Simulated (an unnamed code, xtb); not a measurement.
C3H4ClF: which of two isomers lies lower

Structure X: `C/C(F)=C\Cl`, a singlet. Structure Y: `C/C(F)=C/Cl`, a singlet. Both are isolated molecules in the gas phase, relaxed with BLYP-D3(BJ)/def2-SVP.

Task: Estimate which is lower in electronic energy at CCSD(T)/def2-SVP + ΔMP2/def2-TZVPP, and by roughly how much.

Result: Too close to call at this level: CCSD(T)/def2-SVP + ΔMP2/def2-TZVPP gives E(Y) − E(X) = −0.23 kcal/mol.

Level by level:

| level | geometry | E(Y) − E(X) (kcal/mol) | departure from the last row (kcal/mol) | job, with rough time for the two |
| --- | --- | --- | --- | --- |
| GFN2-xTB | GFN2-xTB | +1.83 | +2.06 | optimisation |
| HF/STO-3G | GFN2-xTB | −0.65 | −0.43 | single point, 0.24 s |
| r2SCAN-D4/def2-SVP | GFN2-xTB | +0.13 | +0.35 | single point, 2.7 s |
| BLYP-D3(BJ)/def2-SVP | BLYP-D3(BJ)/def2-SVP | +0.57 | +0.79 | optimisation, 16 s |
| HF/def2-SVP | BLYP-D3(BJ)/def2-SVP | +0.12 | +0.35 | part of the CCSD(T) run |
| MP2/def2-SVP | BLYP-D3(BJ)/def2-SVP | +0.06 | +0.29 | part of the CCSD(T) run |
| CCSD(T)/def2-SVP | BLYP-D3(BJ)/def2-SVP | +0.17 | +0.39 | single point |
| CCSD(T)/def2-SVP + ΔMP2/def2-TZVPP | BLYP-D3(BJ)/def2-SVP | −0.23 |  | single point, 22 s |

As drawn, both hold the same kinds of bond in the same numbers.

The largest departure from CCSD(T)/def2-SVP + ΔMP2/def2-TZVPP is that of GFN2-xTB, 2.06 kcal/mol. The last row adds to CCSD(T) the change of the MP2 difference between the two basis sets, here −0.39 kcal/mol.

With harmonic frequencies from BLYP-D3(BJ)/def2-SVP (ideal gas, rigid rotor, one conformer each, 298.15 K, 1 atm): the zero-point term adds +0.11 kcal/mol; ΔH is −0.14 and ΔG −0.06 kcal/mol.

The correlated steps freeze 9 core orbitals. Run with the unnamed code, xtb 6.7.1; the last row on 2 threads of Arm Neoverse V2 on a shared host.
